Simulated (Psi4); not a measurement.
# CH2N (SMILES [H]/[C]=N\[H]) at UCAM-B3LYP/def2-SVP (sweep point 7)

Aim: the vertical ionisation energy of CH2N at UCAM-B3LYP/def2-SVP (sweep point 7), from 2 runs. 

The calculation is run with Psi4 1.11.

4 further runs of the same task are left out: 4 set aside as unsound or not needed.

**1. The molecule**

CH2N: 4 atoms, total charge 0, spin state doublet. As SMILES, `[H]/[C]=N\[H]`. The coordinates come from a GFN2-xTB relaxation.

Bond lengths: C1–N2 1.210 Å, C1–H3 1.081 Å, N2–H4 1.023 Å. Angles: C1–N2–H4 130.6°, N2–C1–H3 137.7°.

**2. The energy at UCAM-B3LYP/def2-SVP (sweep point 7)**

The input, job.dat:

```
memory 1600 MB

molecule {
  0 2
  C      0.385180    -0.232320     0.515520
  N      0.247250     0.607200    -0.344340
  H     -0.141410    -1.107130     0.869550
  H     -0.491010     0.732250    -1.040720
  symmetry c1
}

set basis def2-SVP
set reference uks
set puream true
set scf_type pk
set dft_radial_points 150
set dft_spherical_points 974
set maxiter 150

E, wfn = energy('cam-b3lyp', return_wfn=True)
```

Run with:

```bash
$ psi4 -i job.dat -o job.out -n 1
```

job.out:

```text
[...]
  Running in c1 symmetry.
[...]
  Nuclear repulsion =   28.430504318920644
[...]
  Multiplicity = 2
[...]
  Nalpha       = 8
  Nbeta        = 7
[...]
    Number of basis functions: 38
[...]
   @UKS iter   1:   -93.74015568275723   -4.30077e-01   1.16978e-02 ADIIS/DIIS
[...]
   @UKS iter  10:   -93.83661542977460   -2.45418e-08   6.45244e-07 DIIS
[...]
   @S^2 Observed:                7.540983759E-01
[...]
    Orbital Energies [Eh]
    ---------------------
    Alpha Occupied:
       1A    -14.417575     2A    -10.309413     3A     -0.993443
       4A     -0.688960     5A     -0.603184     6A     -0.436899
       7A     -0.420532     8A     -0.247336
    Alpha Virtual:
       9A      0.051017    10A      0.112398    11A      0.158537
      12A      0.295736    13A      0.488923    14A      0.540367
      15A      0.569153    16A      0.630239    17A      0.677377
      18A      0.749469    19A      0.843179    20A      0.849657
      21A      1.058605    22A      1.080781    23A      1.300869
      24A      1.501247    25A      1.516324    26A      1.683642
[...]
  @UKS Final Energy:   -93.83661542977460
   => Energetics <=
    Nuclear Repulsion Energy =             28.4305043189206437
    One-Electron Energy =                -182.2502565785177637
    Two-Electron Energy =                  69.3947417583632102
    DFT Exchange-Correlation Energy =      -9.4116049285406813
    Empirical Dispersion Energy =           0.0000000000000000
    VV10 Nonlocal Energy =                  0.0000000000000000
    Total Energy =                        -93.8366154297745965
[...]
 Multipole Moments:
 ------------------------------------------------------------------------------------
     Multipole            Electronic (a.u.)      Nuclear  (a.u.)        Total (a.u.)
 ------------------------------------------------------------------------------------
 L = 1.  Multiply by 2.5417464519 to convert [e a0] to [Debye]
 Dipole X            :          0.3739957           -1.0911576           -0.7171619
 Dipole Y            :          0.3490425           -0.7097877           -0.3607452
 Dipole Z            :         -0.0110315           -0.2391026           -0.2501341
 Magnitude           :                                                    0.8408480
[...]
```

Wall time 15 s (1 thread of Intel Xeon Platinum 8488C (Sapphire Rapids), shared host); peak memory 0.85 GiB.

**3. The singlet cation**

The input, input.in:

```
memory 1.6 GB

molecule mol {
  1 1
  C      0.385180    -0.232320     0.515520
  N      0.247250     0.607200    -0.344340
  H     -0.141410    -1.107130     0.869550
  H     -0.491010     0.732250    -1.040720
  units angstrom
  symmetry c1
}

set basis def2-SVP
set puream true
set scf_type pk
set dft_radial_points 150
set dft_spherical_points 974

E, wfn = energy('cam-b3lyp', return_wfn=True)
print_variables()
```

Run with:

```bash
$ psi4 -n 1 input.in input.out
```

input.out:

```text
[...]
  Running in c1 symmetry.
[...]
  Nuclear repulsion =   28.430504318920644
[...]
  Multiplicity = 1
[...]
  Nalpha       = 7
  Nbeta        = 7
[...]
    Number of basis functions: 38
[...]
   @RKS iter   1:   -93.47669137445789   -1.66613e-01   8.76696e-03 DIIS/ADIIS
[...]
   @RKS iter   8:   -93.52411613283924   -4.82153e-09   2.99521e-07 DIIS
[...]
    Orbital Energies [Eh]
    ---------------------
    Doubly Occupied:
       1A    -14.793991     2A    -10.707034     3A     -1.342958
       4A     -1.016603     5A     -0.940142     6A     -0.760825
       7A     -0.757549
[...]
  @RKS Final Energy:   -93.52411613283924
   => Energetics <=
    Nuclear Repulsion Energy =             28.4305043189206437
    One-Electron Energy =                -176.9978224055654437
    Two-Electron Energy =                  64.2082279845811428
    DFT Exchange-Correlation Energy =      -9.1650260307755840
    Empirical Dispersion Energy =           0.0000000000000000
    VV10 Nonlocal Energy =                  0.0000000000000000
    Total Energy =                        -93.5241161328392394
[...]
 Multipole Moments:
 ------------------------------------------------------------------------------------
     Multipole            Electronic (a.u.)      Nuclear  (a.u.)        Total (a.u.)
 ------------------------------------------------------------------------------------
 L = 1.  Multiply by 2.5417464519 to convert [e a0] to [Debye]
 Dipole X            :          0.4565397           -1.0911576           -0.6346179
 Dipole Y            :          0.0929484           -0.7097877           -0.6168393
 Dipole Z            :          0.2834118           -0.2391026            0.0443092
 Magnitude           :                                                    0.8861117
[...]
```

Wall time 8.7 s (1 thread of Intel Xeon Platinum 8488C (Sapphire Rapids), shared host); peak memory 0.85 GiB.

**4. Outcome**

Level: UCAM-B3LYP/def2-SVP (sweep point 7).

```
                                          quantity         value
                        doublet CH2N: total energy  -93.83662 Eh
                       doublet CH2N: dipole moment        2.14 D
  doublet CH2N: HOMO energy (highest over α and β)      -6.73 eV
   doublet CH2N: LUMO energy (lowest over α and β)       0.15 eV
                                doublet CH2N: ⟨S²⟩         0.754
                      singlet cation: total energy  -93.52412 Eh
                       singlet cation: HOMO energy     -20.61 eV
                       singlet cation: LUMO energy     -10.22 eV
                     singlet cation: HOMO–LUMO gap      10.40 eV
vertical ionisation energy (to the singlet cation)      8.504 eV
```

**Reading.** The vertical ionisation energy comes to 8.50 eV (820 kJ/mol). Only the singlet of the ionised species was computed; a triplet could lie lower.
